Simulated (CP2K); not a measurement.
**C3H8O2 (dimethoxymethane): a chain of runs**

Wanted: a geometry optimisation (GFN1-xTB), then vibrational wavenumbers of C3H8O2 (dimethoxymethane). 

The calculation is run with CP2K 2026.2.

1 further run of the same task is left out (it didn't finish).

## Step 1: The structure to begin with

C3H8O2: 13 atoms, total charge 0, spin state singlet. SMILES: `COCOC`. The coordinates come from a PBE0-D4/def2-TZVP relaxation. This is one conformer, not always the lowest. The run starts from this shape.

Bond lengths: C1–O2 1.409 Å, O2–C3 1.392 Å, C3–O4 1.392 Å, O4–C5 1.409 Å, C1–H6 1.090 Å, C1–H7 1.098 Å, C1–H8 1.095 Å, C3–H9 1.098 Å, C3–H10 1.098 Å, C5–H11 1.090 Å, C5–H12 1.098 Å, C5–H13 1.095 Å. Some angles: C1–O2–C3 113.2°, O2–C3–O4 113.9°, C3–O4–C5 113.2°, O2–C1–H6 107.2°, O2–C1–H7 110.9°, O2–C1–H8 111.8°, O2–C3–H9 110.9°, O2–C3–H10 105.4°, O4–C3–H9 105.4°, O4–C3–H10 110.9°.

## Step 2: A geometry optimisation at GFN1-xTB (run 1)

Input file molecule.xyz:

```xyz
13

C     -1.024400    -0.789300     1.349800
O      0.262200    -0.255300     1.139700
C      0.811400    -0.614800    -0.087400
O      0.154100    -0.062300    -1.182600
C      0.296400     1.336700    -1.267600
H     -1.339600    -0.485400     2.347600
H     -1.007500    -1.886200     1.298200
H     -1.743500    -0.416400     0.613700
H      0.761800    -1.701400    -0.234500
H      1.856200    -0.280600    -0.049300
H     -0.214200     1.657300    -2.175200
H      1.355300     1.620400    -1.333200
H     -0.147600     1.842600    -0.404500
```

Input file calc.inp:

```
&FORCE_EVAL
  METHOD Quickstep
  &DFT
    &QS
      METHOD XTB
      EPS_DEFAULT 1.0E-10
      &XTB
        GFN_TYPE 1
        CHECK_ATOMIC_CHARGES F
      &END XTB
    &END QS
    &POISSON
      PERIODIC NONE
      POISSON_SOLVER ANALYTIC
    &END POISSON
    &SCF
      SCF_GUESS ATOMIC
      EPS_SCF 1.0E-07
      MAX_SCF 80
      ADDED_MOS 8
      &DIAGONALIZATION
        ALGORITHM STANDARD
      &END DIAGONALIZATION
      &MIXING
        METHOD BROYDEN_MIXING
        ALPHA 0.3
        NBUFFER 8
      &END MIXING
      &SMEAR ON
        METHOD FERMI_DIRAC
        ELECTRONIC_TEMPERATURE [K] 300
      &END SMEAR
    &END SCF
    &PRINT
      &MOMENTS
        PERIODIC F
        REFERENCE COM
        MAX_MOMENT 1
      &END MOMENTS
      &MULLIKEN OFF
      &END MULLIKEN
      &HIRSHFELD OFF
      &END HIRSHFELD
    &END PRINT
  &END DFT
  &SUBSYS
    &CELL
      ABC 11.6 11.7 12.5
      PERIODIC NONE
    &END CELL
    &TOPOLOGY
      COORD_FILE_NAME molecule.xyz
      COORD_FILE_FORMAT XYZ
      &CENTER_COORDINATES
      &END CENTER_COORDINATES
    &END TOPOLOGY
  &END SUBSYS
&END FORCE_EVAL

&MOTION
  &GEO_OPT
    OPTIMIZER LBFGS
    MAX_ITER 100
    MAX_FORCE 1.0E-04
    RMS_FORCE 6.7E-05
  &END GEO_OPT
  &PRINT
    &TRAJECTORY
      &EACH
        GEO_OPT 1
      &END EACH
    &END TRAJECTORY
    &FORCES ON
      &EACH
        GEO_OPT 1
      &END EACH
    &END FORCES
    &RESTART OFF
    &END RESTART
    &RESTART_HISTORY OFF
    &END RESTART_HISTORY
  &END PRINT
&END MOTION

&GLOBAL
  PROJECT_NAME calc
  RUN_TYPE GEO_OPT
  PRINT_LEVEL LOW
&END GLOBAL
```

Run with:

```console
$ OMP_NUM_THREADS=1 cp2k.psmp -i calc.inp -o calc.out
```

Output:

```text
CP2K| version string:                                       CP2K version 2026.2
[...]
 GLOBAL| Method name                                                        CP2K
[...]
 GLOBAL| Run type                                                        GEO_OPT
[...]
                             - Atoms:                                         13
[...]
                             - Spherical basis functions:                     36
[...]
 Number of electrons:                                                         32
[...]
     1 NoMix/Diag. 0.30E+00    0.0     0.61811081       -19.8654189025 -1.99E+01
[...]
  *** SCF run converged in    35 steps ***
[...]
 ENERGY| Total FORCE_EVAL ( QS ) energy [hartree]            -20.058036367520298
[...]
 OPT| Step number                                                              1
[...]
 OPT| Total energy [hartree]                                      -20.0583297009
[...]
 OPT| Step number                                                             27
[...]
 OPT| Total energy [hartree]                                      -20.0587598453
[...]
 OPT| Step number                                                             28
[...]
 OPT| Total energy [hartree]                                      -20.0587602466
[...]
 ***                    GEOMETRY OPTIMIZATION COMPLETED                      ***
[...]
    17 Broy./Diag. 0.30E+00    0.0     0.00000003       -20.0587603382  7.58E-07
  *** SCF run converged in    17 steps ***
[...]
  Fermi energy:                                                -0.16589048846200
[...]
 TB_DIPOLE| Moment [Debye]         -0.19353067       0.14621995       0.02124035
 TB_DIPOLE| Derivative [a.u.]       0.00000000       0.00000000       0.00000000
 ENERGY| Total FORCE_EVAL ( QS ) energy [hartree]            -20.058760338194823
[...]
```

Wall time 3.6 s (1 thread of Intel Xeon Platinum 8375C at 2.90GHz (Ice Lake), shared host); peak memory 0.19 GiB.

Steps, from the record of the run:

```tsv
step	energy from the first frame kept (eV)	largest force (eV/Å)
1	0.0000	0.1936
3	-0.0043	0.0688
5	-0.0062	0.0546
7	-0.0071	0.0466
9	-0.0082	0.0451
11	-0.0087	0.0168
13	-0.0088	0.0202
15	-0.0092	0.0432
17	-0.0101	0.0560
19	-0.0110	0.0697
21	-0.0114	0.0219
23	-0.0116	0.0158
25	-0.0116	0.0112
27	-0.0117	0.0126
29	-0.0117	0.0052
```

After the run. Bond lengths: C1–O2 1.416 Å, O2–C3 1.403 Å, C3–O4 1.403 Å, O4–C5 1.416 Å, C1–H6 1.091 Å, C1–H7 1.099 Å, C1–H8 1.097 Å, C3–H9 1.103 Å, C3–H10 1.103 Å, C5–H11 1.091 Å, C5–H12 1.099 Å, C5–H13 1.097 Å. Some angles: C1–O2–C3 114.5°, O2–C3–O4 112.9°, C3–O4–C5 114.5°, O2–C1–H6 106.9°, O2–C1–H7 111.0°, O2–C1–H8 111.2°, O2–C3–H9 111.1°, O2–C3–H10 106.0°, O4–C3–H9 106.0°, O4–C3–H10 111.1°.

## Step 3: Vibrational wavenumbers at GFN1-xTB (run 2)

Input file molecule.xyz:

```xyz
13

C      4.708144     5.108622     7.490604
O      6.031667     5.575458     7.301512
C      6.604095     5.219906     6.071015
O      5.944057     5.796016     4.975254
C      6.015370     7.209383     4.923117
H      4.370773     5.490886     8.455376
H      4.676052     4.010366     7.503839
H      4.041080     5.474781     6.701035
H      6.559502     4.128865     5.912611
H      7.655987     5.549530     6.119293
H      5.428438     7.525872     4.059362
H      7.053738     7.547051     4.800013
H      5.599146     7.661965     5.831069
```

Input file job.inp:

```
&GLOBAL
  PROJECT_NAME job
  RUN_TYPE VIBRATIONAL_ANALYSIS
  PRINT_LEVEL LOW
&END GLOBAL

&FORCE_EVAL
  METHOD QS
  &DFT
    &QS
      METHOD XTB
      EPS_DEFAULT 1.0E-10
      &XTB
        GFN_TYPE 1
        CHECK_ATOMIC_CHARGES F
      &END XTB
    &END QS
    ! isolated system
    &POISSON
      PERIODIC NONE
      POISSON_SOLVER ANALYTIC
    &END POISSON
    ! SCF settings
    &SCF
      SCF_GUESS ATOMIC
      EPS_SCF 1.0E-08
      MAX_SCF 80
      ADDED_MOS 8
      &DIAGONALIZATION
        ALGORITHM STANDARD
      &END DIAGONALIZATION
      &MIXING
        METHOD BROYDEN_MIXING
        ALPHA 0.3
        NBUFFER 8
      &END MIXING
      &SMEAR ON
        METHOD FERMI_DIRAC
        ELECTRONIC_TEMPERATURE [K] 300
      &END SMEAR
    &END SCF
    ! extra output
    &PRINT
      &MOMENTS
        PERIODIC F
        REFERENCE COM
        MAX_MOMENT 1
      &END MOMENTS
      &MULLIKEN OFF
      &END MULLIKEN
      &HIRSHFELD OFF
      &END HIRSHFELD
    &END PRINT
  &END DFT
  ! structure
  &SUBSYS
    ! vacuum box
    &CELL
      ABC 11.6 11.7 12.4
      PERIODIC NONE
    &END CELL
    &TOPOLOGY
      COORD_FILE_NAME molecule.xyz
      COORD_FILE_FORMAT XYZ
      &CENTER_COORDINATES
      &END CENTER_COORDINATES
    &END TOPOLOGY
  &END SUBSYS
&END FORCE_EVAL

&VIBRATIONAL_ANALYSIS
  DX 0.01
  INTENSITIES T
  NPROC_REP 1
  &PRINT
    &PROGRAM_RUN_INFO ON
    &END PROGRAM_RUN_INFO
  &END PRINT
&END VIBRATIONAL_ANALYSIS
```

Run with:

```console
$ OMP_NUM_THREADS=1 cp2k.psmp -i job.inp > job.out 2>&1
```

Output:

```text
CP2K| version string:                                       CP2K version 2026.2
[...]
 GLOBAL| Method name                                                        CP2K
[...]
 GLOBAL| Run type                                           VIBRATIONAL_ANALYSIS
[...]
                             - Atoms:                                         13
[...]
                             - Spherical basis functions:                     36
[...]
  Dipole moment [Debye]
    X=    0.00236143 Y=   -0.00089839 Z=   -0.00402028     Total=     0.00
[... cut ...]
[...]
 VIB|Frequency (cm^-1)  1.1051013370E+02    1.2078227822E+02    1.3660713883E+02
 VIB|IR int (KM/Mole)   4.4088541711E+00    2.4673014432E+00    1.4088946767E-01
[...]
 VIB|Frequency (cm^-1)  2.9679982299E+03    2.9686021605E+03    3.0011387358E+03
 VIB|IR int (KM/Mole)   6.1487077283E+01    8.7715098165E-01    3.7579889420E+00
[...]
 VIB|Frequency (cm^-1)  3.0024122567E+03    3.0718447690E+03    3.0720329660E+03
 VIB|IR int (KM/Mole)   2.5182022933E+01    1.8950306592E+01    5.9095412192E+00
[...]
```

Wall time 8.4 s (1 thread of Intel Xeon Platinum 8375C at 2.90GHz (Ice Lake), shared host); peak memory 0.21 GiB.

## Step 4: What came out

| quantity | value |
| --- | --- |
| run 1, GFN1-xTB: total energy at the end | -20.05876 Eh |
| run 1, GFN1-xTB: dipole moment (from atomic charges alone) | 0.24 D |
| run 1, GFN1-xTB: dispersion energy | -9.26 kJ/mol |
| run 2, GFN1-xTB: lowest harmonic wavenumber | 111 cm⁻¹ |
| run 2, GFN1-xTB: highest harmonic wavenumber | 3072 cm⁻¹ |
| run 2, GFN1-xTB: zero-point energy | 292.4 kJ/mol |

What this shows: The dipole (run 1, GFN1-xTB) comes from point charges on the atoms alone, without atomic dipoles, so it is partial. The optimisation (run 1, GFN1-xTB) took 28 steps and changed the energy by -0.020 eV. All 33 modes (run 2, GFN1-xTB) are real, so the shape is a minimum at this level.
